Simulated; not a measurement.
# TlIn: from a trial structure to a relaxed crystal

Method: DFT PBE, scalar-relativistic, plane waves, PAW. Cutoff 420 eV, Γ-centred k mesh, Gaussian smearing, no spin polarisation in the final step.

The start puts TlIn on the rock salt structure type (Fm-3m, No. 225), with Tl in place of Na, In in place of Cl, at a guessed volume.

```
Tl In
1.0
     0.00000    3.04973    3.04973
     3.04973    0.00000    3.04973
     3.04973    3.04973    0.00000
Tl In
1 1
Direct
  0.00000 0.00000 0.00000
  0.50000 0.50000 0.50000
```

Cell and atoms relax at zero pressure; the relaxation can't lower the symmetry of the start. After a coarse first stage the cell is made exact in the group found at 0.06 Å.

Formation energies are uncorrected and refer to the elements' standard structures at the same level.

Q: Which crystal results?

A: It keeps Fm-3m (No. 225). The result has the rock salt structure. Conventional cell: a = 6.332 Å. Tl has 6 In at 3.17 Å; around In lie 6 Tl at 3.17 Å.

```
Tl In
1.0
     0.00000    3.16587    3.16587
     3.16587    0.00000    3.16587
     3.16587    3.16587    0.00000
Tl In
1 1
Direct
  0.00000 0.00000 0.00000
  0.50000 0.50000 0.50000
```

Q: What are its volume, energy, density and gap?

A: The volume per atom is 31.73 Å³. The density is 8.35 g/cm³. The energy over the elements is 0.13 eV/atom and the gap on the 16×16×16 mesh is 0 eV (a metal).

The final run used a 16×16×16 mesh on its 2-atom cell and 0.10 eV smearing. For metals, differences of a few meV/atom aren't resolved. Spin–orbit coupling is left out. A structure relaxed within its symmetry needn't be a true minimum. The steps took of the order of 25 core-seconds in all.

Cost: 3 runs of about 0.42 core-minutes in all, on Arm Neoverse V1 (shared hosts).